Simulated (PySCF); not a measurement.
**Dipole moment and polarisability of `O=C1CC(Cl)C1`**

Species: C₄H₅ClO.
Numbering: `[O:1]=[C:2]1[CH2:3][CH:4]([Cl:5])[CH2:6]1` (hydrogens: H7, H8 on C3; H9 on C4; H10, H11 on C6)

Structure used (GFN2-xTB), in Å, numbered top down from 1:
```xyz
11
C4H5ClO angstrom
O     -2.062   -1.201   -0.201
C     -1.035   -0.599   -0.119
C     -0.683    0.848    0.167
C      0.791    0.422    0.267
Cl     1.907    1.307   -0.798
C      0.426   -0.995   -0.204
H     -0.893    1.500   -0.679
H     -1.129    1.281    1.060
H      1.208    0.470    1.272
H      0.736   -1.819    0.435
H      0.738   -1.211   -1.225
```

Level: CAM-B3LYP/def2-SVPD (PySCF), static field, nuclei fixed, core orbitals frozen in the response. The polarisability tensor in these axes (au):

```
x   69.61  7.73 -3.92
y    7.73 62.92 -0.91
z   -3.92 -0.91 50.90
```

Give the principal values, the mean and the anisotropy Δα = √{½[(α1 − α2)² + (α2 − α3)² + (α1 − α3)²]}.

Principal values 50.07, 58.09 and 75.28 au; mean 61.14 au = 9.06 Å³ = 10.08 × 10⁻⁴⁰ C²·m²/J; Δα = 22.30 au (36 % of the mean).

What is the dipole moment, and where does it point?

(1.32, 0.54, 1.24) D, 1.89 D in size, pointing from the negative to the positive side. Measured along this direction, the outermost atoms are O1 at the negative end and H9 at the positive end.

Directions of the eigenvectors, and the extent of the frame along each?

Largest value along (0.83, 0.53, -0.15), where the nuclei span 4.73 Å; middle along (-0.51, 0.84, 0.17), 3.67 Å; least along (0.22, -0.06, 0.97), 2.43 Å. The response follows the extents in order.

What would n − 1 = 2πNα be for an ideal gas of these molecules at 400 K and 1 atm, electronic part alone?

N = p/kT = 1.8347 × 10¹⁹ cm⁻³, so n − 1 = 2π × N × 9.06 × 10⁻²⁴ cm³ = 1044 × 10⁻⁶ at long wavelengths, for an ideal gas.

What are the principal values of the traceless quadrupole moment, Θ = ½Σq(3rr − r²1), about the centre of nuclear charge?

-17.30, 8.49, 8.80 D·Å. The values depend on the origin, since the dipole doesn't vanish. The electronic extent ⟨r²⟩ about the same centre is 764 bohr², a root-mean-square distance of 1.99 Å for the 54 electrons.

Molar refractivity from α?

Lorentz–Lorenz: R = (4π/3)N_A α = 2.5225 cm³/(mol·Å³) × 9.06 Å³ = 22.9 cm³/mol, in the limit of long wavelengths.

How large is μ²/3kT at 350 K beside α?

In Gaussian units μ²/3kT = 24.54 Å³ against 9.06 Å³, a ratio of 2.71; the Debye molar polarisation (4π/3)N_A(α + μ²/3kT) is 84.8 cm³/mol, leaving out the vibrational part.

Geometry: GFN2-xTB; no solvent, vibrations or thermal averaging.

The TDDFT CAM-B3LYP/def2-SVPD run behind this (11 atoms in its input) took 22 s of wall time on one thread (processor not recorded).
